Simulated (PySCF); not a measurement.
Molecule: `CC(C)/C=C/F`, C5H9F.

Bonds (- single, = double, # triple, : aromatic): C1-C2 1.529 Å, C2-C3 1.529 Å, C2-C4 1.501 Å, C4=C5 1.328 Å, C5-F6 1.333 Å. C1 carries H7, H8, H9; C2 carries H10; C3 carries H11, H12, H13; C4 carries H14; C5 carries H15. Stereochemistry as in CC(C)/C=C/F.

Geometry PBE0-D3(BJ)/def2-SVP throughout; GIAO in PySCF 2.14, gas phase, one conformer, non-relativistic; equivalent atoms averaged; basis pcSseg-1.

(1) How do the absolute shieldings σ depend on the functional? (ppm; last column core-seconds on 1 thread of an Arm Neoverse V1, shared host; the GGAs took longer than the global hybrids here, which isn't the general rule, and the cause wasn't traced)

(2) Which nucleus moves most, in ppm?

Results:

(1) 
| functional | kind | C5 | C4 | C1/C3 | C2 | F6 | H15 | H14 | H10 | H7/H8/H9/H11/H12/H13 | core-s |
| --- | --- | --- | --- | --- | --- | --- | --- | --- | --- | --- | --- |
| HF | Hartree–Fock | 37.3 | 65.0 | 166.0 | 166.7 | 356.0 | 25.04 | 26.26 | 30.13 | 30.61 | 5.7 |
| LDA | LDA | 19.3 | 51.2 | 154.3 | 149.1 | 273.7 | 24.00 | 25.51 | 28.75 | 29.79 | 16 |
| PBE | GGA | 24.7 | 56.9 | 153.6 | 148.1 | 273.1 | 24.46 | 26.01 | 29.21 | 30.16 | 20 |
| BLYP | GGA | 19.2 | 50.9 | 148.1 | 141.9 | 274.3 | 24.64 | 26.22 | 29.43 | 30.30 | 20 |
| BP86 | GGA | 24.3 | 56.6 | 153.2 | 147.8 | 276.2 | 24.52 | 26.08 | 29.29 | 30.21 | 20 |
| OPBE | GGA | 36.8 | 68.4 | 160.2 | 155.0 | 276.9 | 24.56 | 26.08 | 29.24 | 30.21 | 21 |
| KT2 | GGA | 35.1 | 67.6 | 156.9 | 151.7 | 280.4 | 24.45 | 26.08 | 29.21 | 30.12 | 20 |
| KT3 | GGA | 36.7 | 68.6 | 156.4 | 150.6 | 280.7 | 24.68 | 26.29 | 29.38 | 30.28 | 20 |
| B97-D | GGA | 28.4 | 59.7 | 152.6 | 147.3 | 282.7 | 24.72 | 26.28 | 29.46 | 30.33 | 20 |
| B3LYP | global hybrid | 22.1 | 52.9 | 152.6 | 148.1 | 295.8 | 24.70 | 26.14 | 29.53 | 30.33 | 13 |
| PBE0 | global hybrid | 28.2 | 59.3 | 158.6 | 155.0 | 299.1 | 24.58 | 25.98 | 29.40 | 30.23 | 13 |
| mPW1PW91 | global hybrid | 27.3 | 58.5 | 157.8 | 154.2 | 300.0 | 24.65 | 26.04 | 29.46 | 30.27 | 13 |
| WP04 | global hybrid | 16.1 | 47.2 | 146.5 | 139.7 | 301.2 | 25.17 | 26.49 | 29.76 | 30.53 | 15 |
| B97-2 | global hybrid | 30.6 | 61.6 | 157.9 | 154.0 | 299.8 | 24.73 | 26.15 | 29.51 | 30.32 | 14 |
| BHandHLYP | global hybrid | 26.9 | 56.3 | 158.1 | 155.6 | 322.4 | 24.79 | 26.10 | 29.70 | 30.38 | 14 |
| CAM-B3LYP | range-separated hybrid | 22.6 | 53.8 | 156.4 | 153.1 | 307.5 | 24.62 | 26.01 | 29.53 | 30.27 | 19 |
| wB97X-D | range-separated hybrid | 27.3 | 58.8 | 158.6 | 156.0 | 307.3 | 24.70 | 26.08 | 29.59 | 30.33 | 18 |
| LC-wPBE | range-separated hybrid | 27.2 | 60.5 | 163.9 | 162.2 | 313.4 | 24.65 | 25.97 | 29.58 | 30.30 | 25 |

(2) F6 (vinylic fluorine): from 273.1 ppm with PBE to 356.0 ppm with HF. The smallest spread is 0.82 ppm, at H7/H8/H9/H11/H12/H13. Proton shifts span only some 12 ppm, so a few tenths of a ppm matter as much there as several ppm in carbon.
